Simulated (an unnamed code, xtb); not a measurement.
# Relaxing a trial structure of C3H2F+

The starting geometry of this gas-phase singlet has its atoms placed at random.

```xyz
6

C     0.6361    0.8512    1.0117
C    -0.3564   -0.7098    0.1137
C    -1.4453    0.9650   -0.7510
F    -0.5417   -1.0099   -1.6912
H     0.7020   -0.1848    0.0717
H    -0.9734    0.2455    0.6084
```

**Question.** Guess where an optimisation with r2SCAN-D4/def2-SVP ends from this start.

**Answer.** It ends as `Fc1c[cH+]1`. Contacts that open: C2–H5 (1.18 → 2.39 Å), C2–H6 (1.24 → 2.39 Å). Contacts that close: C1–C2 (2.06 → 1.37 Å), C1–C3 (2.73 → 1.38 Å), C1–H5 (1.40 → 1.10 Å), C2–C3 (2.18 → 1.37 Å), C2–F4 (1.84 → 1.26 Å), C3–H6 (1.61 → 1.10 Å).

The energy falls by 18.18 eV over 24 steps:

```csv
step,E − E(last) (eV)
1,18.183
4,12.348
6,9.250
9,7.741
11,6.230
14,4.218
16,3.176
19,1.225
21,0.061
24,0.000
```

Final geometry (Å):

| atom | x (Å) | y (Å) | z (Å) |
| --- | --- | --- | --- |
| C | 0.3998 | -0.0641 | 0.2110 |
| C | -0.5292 | -0.3592 | -0.7450 |
| C | -0.8499 | 0.5210 | 0.2483 |
| F | -0.8538 | -0.9859 | -1.7853 |
| H | 1.3884 | -0.1615 | 0.6736 |
| H | -1.5340 | 1.2068 | 0.7608 |

From the same start GFN2-xTB reaches the same bonding as this run.

From so rough a start the end depends on the optimiser's path, so another program may land elsewhere. The end wasn't checked by frequencies. Run with the unnamed code, 42 s on 1 thread of Intel(R) Xeon(R) Platinum 8259CL CPU @ 2.50GHz (Skylake/Cascade Lake), with other jobs on the host.
